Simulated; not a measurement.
LiF, closed-shell singlet (the spin of the measured ground state), most abundant isotopes (7.0160 and 18.9984 u). Constants from fifth-degree fits in 1/R to seven points on the lowest solution found; no spin–orbit coupling, no relativity up to Kr; ω_e x_e and α_e move by some per cent with the fit.

Frozen-core correlation. CBS(a, b) extrapolates the correlation energy as X⁻³ and adds the Hartree–Fock energy of set b.

Codes used: the program with Gaussian orbitals. Each number belongs to the level named beside it.

At CCSD(T)/CBS(aug-cc-pVQZ, aug-cc-pV5Z): B₀ = 1.3075 cm⁻¹, fundamental 881 cm⁻¹.

Problem. Taking the state as ¹Σ, work out the ideal-gas entropy and heat capacity at 298.15 K and 1 bar (rigid rotor, harmonic oscillator at the fundamental, no nuclear spin).

Solution. 
Translation: S = R(1.5 ln M + 2.5 ln T − 1.1517) with M = 26.014 u gives 149.50 J/(mol K). Rotation: q = kT/(σhcB₀) = 158.5 with σ = 1 and hc/k = 1.43878 cm K, S = R(ln q + 1) = 50.43. Vibration: u = hcν/kT = 4.250, S = R(u/(eᵘ − 1) − ln(1 − e⁻ᵘ)) = 0.63. Sum S° = 200.6 J/(mol K). C_p = 7R/2 + R u² eᵘ/(eᵘ − 1)² = 31.31 J/(mol K).
